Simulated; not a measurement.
`CC(C)(F)Cl` and `CC(F)Cl` differ in one atom or group.

PBE0-D4/def2-TZVP geometries, multiplicity 1.

```
                               property  `CC(C)(F)Cl`
   HOMO–LUMO gap (PBE0/def2-TZVPP) / eV          9.31
      HOMO energy (PBE/def2-TZVPP) / eV         -7.14
HOMO–LUMO gap (ωB97M-V/def2-TZVPP) / eV         13.50
    HOMO–LUMO gap (PBE/def2-TZVPP) / eV          6.72
  HOMO–LUMO gap (B3LYP/def2-TZVPP) / eV          8.75
      LUMO energy (PBE/def2-TZVPP) / eV         -0.42
```

What does the change do to each property? (Estimate.)

Computed: 
```tsv
property	`CC(F)Cl`	shift
HOMO–LUMO gap (PBE0/def2-TZVPP) / eV	9.47	0.16
HOMO energy (PBE/def2-TZVPP) / eV	-7.24	-0.10
HOMO–LUMO gap (ωB97M-V/def2-TZVPP) / eV	13.70	0.20
HOMO–LUMO gap (PBE/def2-TZVPP) / eV	6.88	0.16
HOMO–LUMO gap (B3LYP/def2-TZVPP) / eV	8.90	0.15
LUMO energy (PBE/def2-TZVPP) / eV	-0.36	0.06
```

The zero-point energy changes by -71.9 kJ/mol with -9 modes.

Positive LUMOs are unbound, so they and the gaps depend on the basis.

B3LYP here is the variant with VWN-RPA as its local correlation; programs differ in this.

Wall-clock times of runs on species here (8 to 11 atoms): PBE0-D4/def2-TZVPP single point (2 runs), 2.1 to 2.9 s each; PBE0-D4/def2-TZVP vibrational analysis (2 runs), 86 s to 2.4 min each. They ran on 2 to 4 threads of Arm Neoverse V1 (where recorded). Some hosts were shared, so the times are rough. The program was a development build.
